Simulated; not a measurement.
Nudged elastic band run: CH5SSi

Input:

```yaml
crystal:
  periodic: [false, false, false]
  atoms:
    - { symbol: Si, position_ang: [-0.559593, 0.582647, -1.04037] }
    - { symbol: C, position_ang: [0.666268, 0.13563, 0.353619] }
    - { symbol: S, position_ang: [0.947291, -1.677673, 0.513034] }
    - { symbol: H, position_ang: [-1.836893, -0.195002, -0.861296] }
    - { symbol: H, position_ang: [-0.866606, 2.060336, -1.045495] }
    - { symbol: H, position_ang: [0.352184, 0.567168, 1.321547] }
    - { symbol: H, position_ang: [1.658426, 0.55927, 0.123044] }
    - { symbol: H, position_ang: [-0.361088, -2.032375, 0.635908] }
magnetization:
  spin_polarized: true
  initial_magnetization: 1
basis:
  gaussian: { orbitals: "6-31G*" }
hamiltonian:
  xc: pbe
neb:
  order_check: false
  images: 9
  f_tol: 0.03
  max_iterations: 39
  final_atoms:
    - { symbol: Si, position_ang: [-0.60045897, 0.96179466, -0.78365942] }
    - { symbol: C, position_ang: [0.77920043, 0.18614493, 0.28377251] }
    - { symbol: S, position_ang: [0.46503145, -1.62136152, 0.50424547] }
    - { symbol: H, position_ang: [-0.66018233, 0.26269209, -2.11491066] }
    - { symbol: H, position_ang: [-1.92068233, 0.77467315, -0.07771948] }
    - { symbol: H, position_ang: [0.90482945, 0.68350152, 1.25860926] }
    - { symbol: H, position_ang: [1.74530655, 0.24681028, -0.24386011] }
    - { symbol: H, position_ang: [-0.71305525, -1.49425411, 1.17351343] }
  initial_path:
    images:
      - { positions_ang: [[-0.559593, 0.582647, -1.04037], [0.666268, 0.13563, 0.353619], [0.947291, -1.677673, 0.513034], [-1.836893, -0.195002, -0.861296], [-0.866606, 2.060336, -1.045495], [0.352184, 0.567168, 1.321547], [1.658426, 0.55927, 0.123044], [-0.361088, -2.032375, 0.635908]] }
      - { positions_ang: [[-0.55891634, 0.61540649, -1.02738177], [0.68418167, 0.14181923, 0.3381564], [0.88998065, -1.66867553, 0.52922967], [-1.72261223, -0.2351303, -0.99697651], [-0.97239522, 2.00559354, -0.91622541], [0.41556993, 0.588316, 1.30518101], [1.68038159, 0.51240661, 0.0804003], [-0.41620105, -1.95973504, 0.6876073]] }
      - { positions_ang: [[-0.55823968, 0.64816598, -1.01439354], [0.70209534, 0.14800846, 0.3226938], [0.83267029, -1.65967806, 0.54542534], [-1.60833147, -0.27525859, -1.13265701], [-1.07818444, 1.95085108, -0.78695583], [0.47895587, 0.609464, 1.28881503], [1.70233718, 0.46554322, 0.03775661], [-0.4713141, -1.88709508, 0.7393066]] }
      - { positions_ang: [[-0.55756301, 0.68092547, -1.00140531], [0.72000901, 0.15419769, 0.3072312], [0.77535994, -1.65068059, 0.56162101], [-1.4940507, -0.31538689, -1.26833752], [-1.18397366, 1.89610862, -0.65768624], [0.5423418, 0.630612, 1.27244904], [1.72429277, 0.41867983, -0.00488709], [-0.52642715, -1.81445512, 0.79100591]] }
      - { positions_ang: [[-0.55688635, 0.71368496, -0.98841708], [0.73792269, 0.16038692, 0.2917686], [0.71804958, -1.64168312, 0.57781667], [-1.37976993, -0.35551518, -1.40401802], [-1.28976288, 1.84136616, -0.52841666], [0.60572774, 0.65175999, 1.25608306], [1.74624835, 0.37181644, -0.04753078], [-0.5815402, -1.74181517, 0.84270521]] }
      - { positions_ang: [[-0.55620969, 0.74644445, -0.97542885], [0.75583636, 0.16657615, 0.276306], [0.66073923, -1.63268565, 0.59401234], [-1.26548917, -0.39564348, -1.53969853], [-1.3955521, 1.7866237, -0.39914707], [0.66911367, 0.67290799, 1.23971707], [1.76820394, 0.32495304, -0.09017448], [-0.63665324, -1.66917521, 0.89440451]] }
      - { positions_ang: [[-0.56505955, 0.78951449, -0.93707497], [0.76050917, 0.17048991, 0.2777993], [0.62159767, -1.63042082, 0.57605897], [-1.1444278, -0.26397637, -1.65474095], [-1.50057815, 1.58423359, -0.33486155], [0.71625683, 0.6750267, 1.24349551], [1.76362446, 0.30932449, -0.12091161], [-0.65193365, -1.63419099, 0.9502263]] }
      - { positions_ang: [[-0.5739094, 0.83258453, -0.89872108], [0.76518199, 0.17440366, 0.2792926], [0.58245612, -1.628156, 0.55810559], [-1.02336643, -0.13230925, -1.76978338], [-1.60560419, 1.38184348, -0.27057604], [0.76339998, 0.67714541, 1.24727395], [1.75904498, 0.29369594, -0.15164873], [-0.66721405, -1.59920677, 1.00604808]] }
      - { positions_ang: [[-0.58275926, 0.87565458, -0.86036719], [0.7698548, 0.17831742, 0.28078591], [0.54331456, -1.62589117, 0.54015222], [-0.90230507, -0.00064214, -1.88482581], [-1.71063024, 1.17945337, -0.20629052], [0.81054314, 0.67926411, 1.25105239], [1.7544655, 0.27806738, -0.18238586], [-0.68249445, -1.56422255, 1.06186986]] }
      - { positions_ang: [[-0.59160911, 0.91872462, -0.82201331], [0.77452762, 0.18223117, 0.28227921], [0.50417301, -1.62362634, 0.52219885], [-0.7812437, 0.13102498, -1.99986823], [-1.81565628, 0.97706326, -0.142005], [0.85768629, 0.68138282, 1.25483082], [1.74988602, 0.26243883, -0.21312298], [-0.69777485, -1.52923833, 1.11769165]] }
      - { positions_ang: [[-0.60045897, 0.96179466, -0.78365942], [0.77920043, 0.18614493, 0.28377251], [0.46503145, -1.62136152, 0.50424547], [-0.66018233, 0.26269209, -2.11491066], [-1.92068233, 0.77467315, -0.07771948], [0.90482945, 0.68350152, 1.25860926], [1.74530655, 0.24681028, -0.24386011], [-0.71305525, -1.49425411, 1.17351343]] }
```

Launched with:

```bash
$ dft run input.yaml --threads 1 --pin off --max-ram 2048MiB --backend cpu --events-out ev --progress --plain --runs-dir out
```

Output, in part (warnings, iteration lines, the closing report on the highest movable image, with atoms numbered from 0):

```
NEB end point (image 0): max|allowed force component| = 1.986e-3 eV/Å (the criterion of neb.relax_end_points is 1.000e-2)
NEB end point (image 10): max|allowed force component| = 1.467e-2 eV/Å (the criterion of neb.relax_end_points is 1.000e-2)
NEB iter   1: max|band force component| = 4.228e0 eV/Å  barrier→ = 0.5255 eV  barrier← = 0.6197 eV  Δτ_max = 0.0950 Å  (300 SCF iters)
NEB iter   2: max|band force component| = 1.526e0 eV/Å  barrier→ = 0.0557 eV  barrier← = 0.1499 eV  Δτ_max = 0.0407 Å  (265 SCF iters)
NEB iter   3: max|band force component| = 4.207e-1 eV/Å  barrier→ = 0.0214 eV  barrier← = 0.1157 eV  CI = image 3  Δτ_max = 0.0413 Å  (268 SCF iters)
NEB iter   4: max|band force component| = 6.344e-2 eV/Å  barrier→ = 0.0206 eV  barrier← = 0.1149 eV  CI = image 3  Δτ_max = 0.0472 Å  (256 SCF iters)
NEB iter   5: max|band force component| = 4.933e-2 eV/Å  barrier→ = 0.0209 eV  barrier← = 0.1152 eV  CI = image 3  Δτ_max = 0.0077 Å  (256 SCF iters)
NEB iter   6: max|band force component| = 1.903e-2 eV/Å  barrier→ = 0.0209 eV  barrier← = 0.1151 eV  CI = image 3  Δτ_max = 0.0000 Å  (466 SCF iters)
Total energy: -19818.38044715 eV, -728.3120480521 hartree
Atom 0 at    -0.513539     0.725469    -1.035465 Å, force     0.004531    -0.001601    -0.002734 eV/Å
Atom 1 at     0.740485     0.140892     0.297676 Å, force    -0.003770    -0.004822     0.002080 eV/Å
Atom 2 at     0.764734    -1.673580     0.590797 Å, force     0.001024     0.005121    -0.001108 eV/Å
Atom 3 at    -1.483264    -0.372270    -1.378939 Å, force    -0.001235     0.003234     0.001966 eV/Å
Atom 4 at    -1.279829     1.929522    -0.544599 Å, force    -0.001458    -0.002807    -0.000037 eV/Å
Atom 5 at     0.565163     0.688309     1.241025 Å, force     0.001266     0.000448     0.001526 eV/Å
Atom 6 at     1.769909     0.381168    -0.016691 Å, force     0.001095     0.001133    -0.001471 eV/Å
Atom 7 at    -0.563670    -1.819510     0.846188 Å, force    -0.001453    -0.000707    -0.000222 eV/Å
Dipole moment:    -0.084724     0.211465     0.099243 e Å
```

The run converged. A vibrational analysis at the climbing image gives one clearly imaginary mode, 136i cm⁻¹: a first-order saddle point.

Final band (atoms are numbered from 1 in the order of the input):

```tsv
image	path coordinate (Å)	energy (eV)	dihedral H5–Si1–C2–H7 (°)
0	0.00	0.000	-69
1	0.37	0.005	-82
2	0.73	0.015	-95
3	1.10	0.021	-108
4	1.40	0.017	-119
5	1.70	0.003	-130
6	2.00	-0.018	-141
7	2.30	-0.043	-152
8	2.60	-0.068	-163
9	2.90	-0.087	-174
10	3.20	-0.094	176
```

Time of the run: 2.9 min on 1 thread of Intel(R) Xeon(R) Platinum 8259CL CPU @ 2.50GHz (Skylake/Cascade Lake), with other jobs on the host, peak memory 0.15 GiB.
